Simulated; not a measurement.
Born–Oppenheimer molecular dynamics of CH₇FSi (10 atoms, charge 0, multiplicity 1). It starts at the highest image of a converged band. Of that band: Neighbouring images differ by up to 1.9 eV, so the band resolves the path poorly. A vibrational analysis at the climbing image gives one clearly imaginary mode, 1121i cm⁻¹: a first-order saddle point.

These are results of an electronic-structure code, RKS B3LYP/6-31G*, not measurements.

* ensemble: NVE (velocity Verlet)
* time step: 0.5 fs
* steps asked: 200
* starting velocities drawn for: 300 K
* seed: 11520

Frames 0.5 fs apart, positions in Å, forces in eV/Å.

Velocities at 35.0 fs (Å/ps):

```
Si 12.74 0.02 1.15
C 7.51 0.86 -7.60
H 14.69 -12.25 2.78
H 17.71 6.70 0.12
H 27.29 -4.20 -16.15
H 12.02 -2.13 -7.24
H -2.52 -0.07 41.29
H -8.59 -9.92 24.96
F -22.62 0.34 1.37
H -78.87 4.64 -13.28
```

```xyz
10
Properties=species:S:1:pos:R:3:forces:R:3 time_fs=35.0 energy_less_start_eV=-1.073 T=1338
Si -0.031 0.099 0.103 0.22 0.25 -0.45
C 0.126 -0.004 1.965 0.61 -0.25 0.45
H -0.846 -0.044 2.398 -0.92 0.04 0.52
H 0.572 -0.955 2.314 0.36 0.49 -0.22
H 0.603 0.871 2.422 0.34 -0.21 -0.03
H 1.332 0.181 -0.486 0.17 0.02 -0.04
H -0.788 1.313 -0.337 0.41 -0.13 -0.08
H -0.637 -1.156 -0.373 0.01 -0.16 -0.28
F -2.409 0.108 0.777 -1.02 -0.09 0.11
H -2.412 0.174 1.709 -0.18 0.04 0.02
10
Properties=species:S:1:pos:R:3:forces:R:3 time_fs=35.5 energy_less_start_eV=-1.092 T=1357
Si -0.025 0.099 0.103 0.15 0.13 -0.45
C 0.130 -0.003 1.961 0.70 -0.28 0.56
H -0.840 -0.050 2.400 -0.92 0.09 0.48
H 0.581 -0.951 2.313 0.35 0.47 -0.25
H 0.617 0.868 2.414 0.27 -0.20 -0.02
H 1.338 0.180 -0.490 0.13 0.02 -0.04
H -0.789 1.312 -0.316 0.40 -0.10 -0.13
H -0.641 -1.161 -0.361 0.06 -0.07 -0.29
F -2.421 0.108 0.777 -0.98 -0.12 -0.25
H -2.452 0.176 1.702 -0.17 0.07 0.39
10
Properties=species:S:1:pos:R:3:forces:R:3 time_fs=36.0 energy_less_start_eV=-1.109 T=1373
Si -0.018 0.099 0.104 0.09 0.00 -0.46
C 0.134 -0.003 1.958 0.71 -0.31 0.70
H -0.836 -0.056 2.404 -0.82 0.14 0.41
H 0.591 -0.946 2.313 0.35 0.42 -0.27
H 0.632 0.865 2.406 0.20 -0.18 0.00
H 1.345 0.179 -0.494 0.08 0.02 -0.04
H -0.789 1.312 -0.296 0.39 -0.07 -0.19
H -0.645 -1.167 -0.349 0.10 0.02 -0.29
F -2.432 0.108 0.778 -0.92 -0.14 -0.52
H -2.492 0.179 1.696 -0.18 0.09 0.67
10
Properties=species:S:1:pos:R:3:forces:R:3 time_fs=36.5 energy_less_start_eV=-1.125 T=1389
Si -0.012 0.099 0.104 0.03 -0.13 -0.47
C 0.138 -0.003 1.954 0.64 -0.31 0.86
H -0.834 -0.062 2.408 -0.64 0.20 0.30
H 0.602 -0.940 2.311 0.34 0.35 -0.28
H 0.647 0.862 2.398 0.12 -0.16 0.01
H 1.351 0.178 -0.498 0.04 0.02 -0.03
H -0.788 1.311 -0.276 0.37 -0.04 -0.24
H -0.649 -1.172 -0.339 0.15 0.12 -0.30
F -2.444 0.108 0.778 -0.86 -0.15 -0.65
H -2.532 0.181 1.692 -0.19 0.10 0.79
10
Properties=species:S:1:pos:R:3:forces:R:3 time_fs=37.0 energy_less_start_eV=-1.140 T=1403
Si -0.006 0.099 0.105 -0.02 -0.26 -0.48
C 0.142 -0.002 1.951 0.52 -0.31 1.02
H -0.833 -0.067 2.413 -0.41 0.25 0.18
H 0.614 -0.932 2.309 0.34 0.26 -0.27
H 0.662 0.858 2.390 0.05 -0.13 0.03
H 1.358 0.177 -0.502 -0.01 0.02 -0.02
H -0.786 1.311 -0.257 0.34 0.00 -0.30
H -0.653 -1.177 -0.329 0.20 0.21 -0.30
F -2.456 0.108 0.779 -0.81 -0.15 -0.60
H -2.573 0.184 1.690 -0.20 0.09 0.74
10
Properties=species:S:1:pos:R:3:forces:R:3 time_fs=37.5 energy_less_start_eV=-1.151 T=1414
Si 0.001 0.099 0.105 -0.07 -0.38 -0.49
C 0.147 -0.002 1.948 0.37 -0.29 1.19
H -0.834 -0.071 2.418 -0.15 0.29 0.04
H 0.626 -0.925 2.306 0.33 0.16 -0.26
H 0.678 0.855 2.382 -0.02 -0.09 0.04
H 1.365 0.176 -0.506 -0.06 0.02 -0.01
H -0.783 1.310 -0.239 0.32 0.04 -0.35
H -0.656 -1.182 -0.319 0.24 0.29 -0.30
F -2.468 0.109 0.779 -0.79 -0.13 -0.38
H -2.615 0.188 1.690 -0.17 0.08 0.52
10
Properties=species:S:1:pos:R:3:forces:R:3 time_fs=38.0 energy_less_start_eV=-1.157 T=1419
Si 0.007 0.099 0.105 -0.12 -0.48 -0.50
C 0.151 -0.002 1.945 0.22 -0.26 1.34
H -0.834 -0.075 2.423 0.11 0.33 -0.09
H 0.640 -0.917 2.303 0.33 0.05 -0.24
H 0.694 0.850 2.374 -0.09 -0.04 0.06
H 1.371 0.175 -0.510 -0.10 0.02 0.00
H -0.780 1.309 -0.221 0.29 0.08 -0.40
H -0.658 -1.185 -0.311 0.28 0.36 -0.31
F -2.479 0.109 0.780 -0.81 -0.09 -0.05
H -2.656 0.191 1.691 -0.11 0.05 0.19
10
Properties=species:S:1:pos:R:3:forces:R:3 time_fs=38.5 energy_less_start_eV=-1.156 T=1418
Si 0.014 0.099 0.106 -0.16 -0.57 -0.50
C 0.156 -0.002 1.942 0.10 -0.24 1.47
H -0.835 -0.078 2.428 0.35 0.37 -0.21
H 0.654 -0.909 2.299 0.31 -0.07 -0.22
H 0.709 0.846 2.366 -0.16 0.00 0.08
H 1.378 0.174 -0.514 -0.13 0.02 0.01
H -0.775 1.309 -0.204 0.26 0.12 -0.44
H -0.660 -1.188 -0.303 0.31 0.42 -0.32
F -2.491 0.109 0.780 -0.86 -0.05 0.34
H -2.699 0.194 1.692 -0.01 0.01 -0.21
10
Properties=species:S:1:pos:R:3:forces:R:3 time_fs=39.0 energy_less_start_eV=-1.149 T=1411
Si 0.020 0.099 0.106 -0.20 -0.64 -0.50
C 0.160 -0.002 1.940 0.01 -0.21 1.58
H -0.835 -0.080 2.433 0.55 0.39 -0.31
H 0.669 -0.901 2.295 0.29 -0.17 -0.19
H 0.724 0.842 2.358 -0.22 0.05 0.10
H 1.384 0.174 -0.518 -0.16 0.02 0.02
H -0.770 1.309 -0.189 0.22 0.15 -0.48
H -0.661 -1.190 -0.296 0.33 0.46 -0.33
F -2.504 0.109 0.781 -0.93 -0.01 0.72
H -2.741 0.198 1.693 0.10 -0.03 -0.59
10
Properties=species:S:1:pos:R:3:forces:R:3 time_fs=39.5 energy_less_start_eV=-1.138 T=1402
Si 0.026 0.098 0.106 -0.24 -0.69 -0.50
C 0.165 -0.002 1.938 -0.02 -0.19 1.65
H -0.833 -0.081 2.437 0.70 0.40 -0.39
H 0.685 -0.894 2.290 0.26 -0.27 -0.17
H 0.738 0.838 2.351 -0.27 0.10 0.11
H 1.389 0.173 -0.522 -0.19 0.02 0.03
H -0.765 1.309 -0.174 0.19 0.18 -0.52
H -0.661 -1.191 -0.289 0.35 0.49 -0.35
F -2.516 0.109 0.781 -1.01 0.03 1.04
H -2.783 0.201 1.692 0.23 -0.07 -0.92
10
Properties=species:S:1:pos:R:3:forces:R:3 time_fs=40.0 energy_less_start_eV=-1.129 T=1392
Si 0.033 0.098 0.106 -0.27 -0.71 -0.49
C 0.169 -0.002 1.936 0.00 -0.18 1.70
H -0.830 -0.081 2.440 0.80 0.40 -0.43
H 0.701 -0.887 2.284 0.22 -0.34 -0.14
H 0.752 0.834 2.344 -0.32 0.15 0.13
H 1.395 0.172 -0.526 -0.20 0.01 0.03
H -0.759 1.310 -0.161 0.17 0.20 -0.55
H -0.661 -1.191 -0.284 0.35 0.50 -0.36
F -2.528 0.109 0.782 -1.08 0.06 1.28
H -2.824 0.204 1.689 0.34 -0.10 -1.16
10
Properties=species:S:1:pos:R:3:forces:R:3 time_fs=40.5 energy_less_start_eV=-1.123 T=1387
Si 0.039 0.098 0.107 -0.30 -0.71 -0.48
C 0.173 -0.002 1.935 0.09 -0.18 1.71
H -0.824 -0.081 2.442 0.83 0.39 -0.45
H 0.718 -0.881 2.279 0.16 -0.39 -0.12
H 0.765 0.830 2.337 -0.36 0.20 0.14
H 1.399 0.172 -0.529 -0.21 0.01 0.04
H -0.753 1.311 -0.149 0.14 0.22 -0.58
H -0.659 -1.189 -0.279 0.34 0.49 -0.38
F -2.541 0.109 0.783 -1.13 0.08 1.40
H -2.864 0.207 1.684 0.43 -0.12 -1.28
```

Of the whole run (100 fs, mean temperature of the second half 1541 K): The conserved energy stayed within 0.12 meV per atom of its start (net change 0.092 meV per atom), so the integration is sound. The kinetic energy rose, since the run started high on the potential surface and went downhill. It ends in pieces (CH6Si + FH), so much of that is their flight and rotation, not heat. A run of 0.1 ps of so small a system gives no equilibrium averages. The orbitals stay closed-shell, which can raise the energy where a bond breaks towards radicals; this wasn't checked here.

Run time: 6.7 min on 1 thread of Arm Neoverse V2 (shared host), peak memory 0.11 GiB.
